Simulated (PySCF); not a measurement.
Nuclear quadrupole coupling in `F/C(Cl)=C\[S-]`

C2HClFS (charge -1).
Numbering: `[F:1]/[C:2]([Cl:3])=[CH:4]\[S-:5]` (hydrogens: H6 on C4)

Field gradients from the PBE0/pcSseg-1 density (PySCF, non-relativistic), principal values in atomic units, ordered |Vxx| ≤ |Vyy| ≤ |Vzz|:

```json
{"atom": "Cl3", "Vxx": "-1.7709", "Vyy": "-1.8203", "Vzz": "3.5911"}
{"atom": "S5", "Vxx": "-0.7663", "Vyy": "-1.8649", "Vzz": "2.6312"}
```

**Question.** Find the asymmetry η = (Vxx − Vyy)/Vzz and the couplings χ = eQV/h (234.96 MHz × Q in barn × V in au), with Q(35Cl) = −0.0817 b, Q(33S) = −0.0678 b.

**Answer.** 
| atom | environment | nucleus | η | χzz (MHz) | χxx (MHz) | χyy (MHz) |
| --- | --- | --- | --- | --- | --- | --- |
| Cl3 | vinyl chlorine | 35Cl | 0.01 | -68.94 | 33.99 | 34.94 |
| S5 | sulfur bonded to C | 33S | 0.42 | -41.92 | 12.21 | 29.71 |

The gradient is axial or nearly so (η below 0.05) at Cl3. The tensor is traceless: Vxx + Vyy + Vzz = 0.

**Question.** What is Vzz at S5 in SI units (1 au = 9.71736 × 10²¹ V/m²)?

**Answer.** 2.6312 au = 25.568 × 10²¹ V/m².

**Question.** And the gradient at the other heavy atoms, for which no coupling is worked out here?

**Answer.** 
```csv
atom,environment,Vzz (au),η
F1,vinyl fluorine,2.997,0.02
C2,"carbon bonded to C, Cl and F",0.600,0.84
C4,alkene CH carbon,0.195,0.20
```

**Question.** What couplings would deuterons (Q(2H) = 0.00286 b) have in place of the hydrogens, at this geometry?

**Answer.** 
```tsv
atom	bonded to	bond length (Å)	Vzz (au)	η	χzz (kHz)
H6	C4	1.104	0.2930	0.08	197
```

Geometry: PBE0-D3(BJ)/def2-SVP; no solvent, vibrations or thermal averaging. The pcSseg-1 basis has no diffuse functions, a weakness for an anion. With a basis this small, the couplings can be 20 % off.

The PBE0/pcSseg-1 NMR shielding run behind this (6 atoms in its input) needed 5.9 s of wall time on one thread (processor not recorded).
